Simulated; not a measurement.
# C4H2N2: the cost of one run

Computed with an electronic-structure code (the levels named in each step, unless a step's input says otherwise).

### 1 Starting point

Bond lengths: N1–C2 1.146 Å, C2–C3 1.409 Å, C3–C4 1.340 Å, C4–C5 1.409 Å, C5–N6 1.146 Å, C3–H7 1.082 Å, C4–H8 1.082 Å. Angles: N1–C2–C3 178.7°, C2–C3–C4 123.0°, C2–C3–H7 115.6°, C4–C3–H7 121.4°, C3–C4–C5 123.0°, C3–C4–H8 121.4°, C5–C4–H8 115.6°, C4–C5–N6 178.7°.

Coordinates:

```xyz
8

N     2.0212    1.1074    0.2938
C     1.4309    0.1492    0.0780
C     0.7327   -1.0454   -0.1890
C    -0.6046   -1.1132   -0.2464
C    -1.4400    0.0041   -0.0470
N    -2.1401    0.8975    0.1106
H     1.3482   -1.9215   -0.3463
H    -1.1129   -2.0458   -0.4540
```

### 2 A rough first relaxation, PBE-D4/def2-SVP

This run stands in another session on the same molecule. It ended at:

```xyz
8

N     2.1220    1.1177    0.2989
C     1.4800    0.1581    0.0818
C     0.7429   -1.0309   -0.1851
C    -0.6165   -1.0995   -0.2446
C    -1.4899    0.0082   -0.0483
N    -2.2415    0.8974    0.1076
H     1.3317   -1.9480   -0.3523
H    -1.0933   -2.0705   -0.4583
```

### 3 Relaxation, r2SCAN-D4/def2-TZVPP

input.yaml

```yaml
crystal:
  periodic: [false, false, false]
  atoms:
    - { symbol: "N", position_ang: [2.1219981, 1.11765078, 0.2988668] }
    - { symbol: C, position_ang: [1.48003336, 0.15808866, 0.08184665] }
    - { symbol: C, position_ang: [0.74290275, -1.03086726, -0.18513411] }
    - { symbol: C, position_ang: [-0.61653299, -1.09952328, -0.24458891] }
    - { symbol: C, position_ang: [-1.48989992, 0.00816147, -0.04831901] }
    - { symbol: "N", position_ang: [-2.24153225, 0.89738675, 0.10757574] }
    - { symbol: H, position_ang: [1.33167829, -1.94800983, -0.35225418] }
    - { symbol: H, position_ang: [-1.09329733, -2.07048729, -0.45826299] }
basis:
  gaussian: { orbitals: def2-TZVPP }
hamiltonian:
  xc: r2scan
  dispersion: d4
relax:
  f_tol: 0.002
  max_steps: 150
```

The run is started by

```bash
$ dft run input.yaml --threads 4 --pin off --max-ram 10240MiB --backend cpu --events-out ev --progress --plain --runs-dir out
```

What time and memory should one allow on 4 threads of AMD EPYC 9R45 (Zen 5), shared host?

About 12 s, with a peak of 0.49 GiB.
